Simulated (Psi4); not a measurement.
**C2H2Cl2F2 (1,1-dichloro-2,2-difluoroethane): TPSS/def2-SVP**

Aim: the vertical singlet–triplet gap of C2H2Cl2F2 (1,1-dichloro-2,2-difluoroethane) at TPSS/def2-SVP, from 2 runs. 

The calculation is run with Psi4 1.11.

13 further runs of the same task are left out: 12 that didn't finish, 1 set aside as unsound or not needed.

## 1. Starting point

The species is C2H2Cl2F2 (8 atoms), meant as a singlet with charge 0. SMILES: `FC(F)C(Cl)Cl`. The shape is that of a PBE0-D4/def2-TZVP optimisation. This is one conformer, not always the lowest.

Bond lengths: F1–C2 1.348 Å, C2–F3 1.348 Å, C2–C4 1.524 Å, C4–Cl5 1.761 Å, C4–Cl6 1.761 Å, C2–H7 1.094 Å, C4–H8 1.089 Å. Some angles: F1–C2–F3 107.5°, F1–C2–C4 109.1°, F3–C2–C4 109.1°, C2–C4–Cl5 109.4°, C2–C4–Cl6 109.4°, Cl5–C4–Cl6 111.6°, F1–C2–H7 109.5°, F3–C2–H7 109.5°, C4–C2–H7 112.2°, C2–C4–H8 109.8°.

## 2. Energy and gradient at TPSS/def2-SVP

File input.inp:

```
memory 2200 mb

molecule geom {
  0 1
  F      0.408370    -1.137320     1.314790
  C      0.672870    -0.311460     0.282290
  F      1.286580    -1.040250    -0.671770
  C     -0.639670     0.230610    -0.271540
  Cl    -0.309580     1.248420    -1.669870
  Cl    -1.486960     1.117430     0.991650
  H      1.340900     0.487530     0.616660
  H     -1.272520    -0.594960    -0.592210
  symmetry c1
}

set puream true
set e_convergence 1e-09
set d_convergence 1e-08
set scf_type pk
set dft_radial_points 99
set dft_spherical_points 590

E, wfn = gradient('tpss/def2-SVP', return_wfn=True)
```

Command:

```
$ psi4 input.inp input.out -n 1
```

input.out:

```text
[...]
  Running in c1 symmetry.
[...]
  Nuclear repulsion =  380.494885379981667
[...]
  Multiplicity = 1
[...]
  Nalpha       = 33
  Nbeta        = 33
[...]
    Number of basis functions: 102
[...]
   @RKS iter   1: -1196.94733876729106    6.13208e-02   4.77598e-03 DIIS/ADIIS
[...]
   @RKS iter  11: -1197.05643796973391   -3.18323e-12   7.12380e-09 DIIS
[...]
    Orbital Energies [Eh]
    ---------------------
    Doubly Occupied:
       1A   -100.988273     2A   -100.988232     3A    -24.440473
       4A    -24.440401     5A    -10.179418     6A    -10.129567
       7A     -9.263426     8A     -9.263398     9A     -7.051406
      10A     -7.051389    11A     -7.039106    12A     -7.039091
      13A     -7.038801    14A     -7.038793    15A     -1.180189
      16A     -1.117465    17A     -0.866581    18A     -0.780851
      19A     -0.685144    20A     -0.597038    21A     -0.526299
      22A     -0.511229    23A     -0.493214    24A     -0.441757
      25A     -0.427538    26A     -0.379524    27A     -0.375891
      28A     -0.357789    29A     -0.332717    30A     -0.303928
      31A     -0.300457    32A     -0.280188    33A     -0.278973
[...]
  @RKS Final Energy: -1197.05643796973391
   => Energetics <=
    Nuclear Repulsion Energy =            380.4948853799816675
    One-Electron Energy =               -2409.9755536805814700
    Two-Electron Energy =                 921.5423165693264309
    DFT Exchange-Correlation Energy =     -89.1180862384605348
    Empirical Dispersion Energy =           0.0000000000000000
    VV10 Nonlocal Energy =                  0.0000000000000000
    Total Energy =                      -1197.0564379697339064
[...]
 Multipole Moments:
 ------------------------------------------------------------------------------------
     Multipole            Electronic (a.u.)      Nuclear  (a.u.)        Total (a.u.)
 ------------------------------------------------------------------------------------
 L = 1.  Multiply by 2.5417464519 to convert [e a0] to [Debye]
 Dipole X            :          0.2647680           -0.3050282           -0.0402602
 Dipole Y            :         -0.2857976            0.3418579            0.0560602
 Dipole Z            :          0.1037452           -0.1188945           -0.0151493
 Magnitude           :                                                    0.0706621
[...]
  -Total Gradient:
     Atom            X                  Y                   Z
    ------   -----------------  -----------------  -----------------
       1        0.003594999584     0.006931112593    -0.010777856181
       2       -0.000952132407    -0.001381831073    -0.000504988239
       3       -0.005794628695     0.005900233994     0.010448124794
       4       -0.001954385423     0.003857700780    -0.000657062207
       5       -0.002490695447    -0.007851373073     0.012121535536
       6        0.007563550819    -0.006738037466    -0.010604954581
       7       -0.004221565301    -0.006850476425    -0.002202058604
       8        0.004267297709     0.006099816617     0.002181028781
[...]
```

It took 71 s on 1 thread of Intel Xeon Platinum 8259CL at 2.50GHz (Skylake/Cascade Lake), shared host; peak memory 1.1 GiB.

## 3. The triplet: the energy at UTPSS/def2-SVP

File input.dat:

```
memory 2.2 GB

molecule geom {
  0 3
  F
  C 1 1.348355
  F 2 1.348334 1 107.46106
  C 2 1.524247 3 109.09087 1 -118.14883
  Cl 4 1.760745 2 109.43277 3 -60.14409
  Cl 4 1.760681 2 109.44081 3 177.22102
  H 2 1.093825 3 109.45946 1 118.784
  H 4 1.088528 2 109.75199 7 179.9716
  units angstrom
  symmetry c1
  no_reorient
  no_com
}

set basis def2-SVP
set reference uks
set puream true
set e_convergence 1e-09
set d_convergence 1e-08
set scf_type pk
set dft_radial_points 99
set dft_spherical_points 590
set maxiter 100

energy_value, wavefunction = energy('tpss', return_wfn=True)
oeprop(wavefunction, 'MAYER_INDICES', 'DIPOLE', 'LOWDIN_CHARGES', title='TPSS')
```

Command:

```
$ psi4 -i input.dat -o output.dat -n 1
```

output.dat:

```text
[...]
  Running in c1 symmetry.
[...]
  Nuclear repulsion =  380.494922075887530
[...]
  Multiplicity = 3
[...]
  Nalpha       = 34
  Nbeta        = 32
[...]
    Number of basis functions: 102
[...]
   @UKS iter   1: -1196.62234691971207    3.86314e-01   6.08945e-03 ADIIS/DIIS
[...]
   @UKS iter  26: -1196.81333346387737   -4.09273e-12   3.50519e-09 DIIS
[...]
   @S^2 Observed:                2.002749211E+00
[...]
    Orbital Energies [Eh]
    ---------------------
    Alpha Occupied:
       1A   -101.000295     2A   -101.000213     3A    -24.444421
       4A    -24.439406     5A    -10.179499     6A    -10.053739
       7A     -9.273313     8A     -9.273238     9A     -7.059179
      10A     -7.058924    11A     -7.055847    12A     -7.055267
      13A     -7.047516    14A     -7.047405    15A     -1.180752
      16A     -1.118546    17A     -0.864519    18A     -0.791263
      19A     -0.687382    20A     -0.595140    21A     -0.526308
      22A     -0.512002    23A     -0.490572    24A     -0.438905
      25A     -0.423281    26A     -0.381221    27A     -0.377362
      28A     -0.359612    29A     -0.341783    30A     -0.324010
      31A     -0.310256    32A     -0.305457    33A     -0.284605
      34A     -0.033954
[...]
  @UKS Final Energy: -1196.81333346387737
   => Energetics <=
    Nuclear Repulsion Energy =            380.4949220758875299
    One-Electron Energy =               -2409.8130606258728221
    Two-Electron Energy =                 921.6427393460800204
    DFT Exchange-Correlation Energy =     -89.1379342599719848
    Empirical Dispersion Energy =           0.0000000000000000
    VV10 Nonlocal Energy =                  0.0000000000000000
    Total Energy =                      -1196.8133334638773704
[...]
 Multipole Moments:
 ------------------------------------------------------------------------------------
     Multipole            Electronic (a.u.)      Nuclear  (a.u.)        Total (a.u.)
 ------------------------------------------------------------------------------------
 L = 1.  Multiply by 2.5417464519 to convert [e a0] to [Debye]
 Dipole X            :         -0.2380520            0.2437290            0.0056770
 Dipole Y            :         -0.2334422            0.3267352            0.0932930
 Dipole Z            :         -0.1501267            0.2405938            0.0904671
 Magnitude           :                                                    0.1300773
[...]
```

It took 3.2 min on 1 thread of Intel Xeon Platinum 8259CL at 2.50GHz (Skylake/Cascade Lake), shared host; peak memory 1.1 GiB.

## 4. Results

Level: TPSS/def2-SVP.

| quantity | value |
| --- | --- |
| singlet: total energy | -1197.05644 Eh |
| singlet: dipole moment | 0.18 D |
| singlet: HOMO energy | -7.59 eV |
| singlet: LUMO energy | -0.70 eV |
| singlet: HOMO–LUMO gap | 6.90 eV |
| singlet: largest force on an atom | 0.754 eV/Å |
| triplet: total energy | -1196.81333 Eh |
| triplet: dipole moment | 0.33 D |
| triplet: HOMO energy (highest over α and β) | -0.92 eV |
| triplet: ⟨S²⟩ | 2.003 |
| vertical energy of the triplet above the singlet | 6.615 eV |

**Reading.** At this shape the triplet lies 6.62 eV (153 kcal/mol) above the singlet. The largest force (singlet) is 0.75 eV/Å: the shape isn't a stationary point for this species at this level.
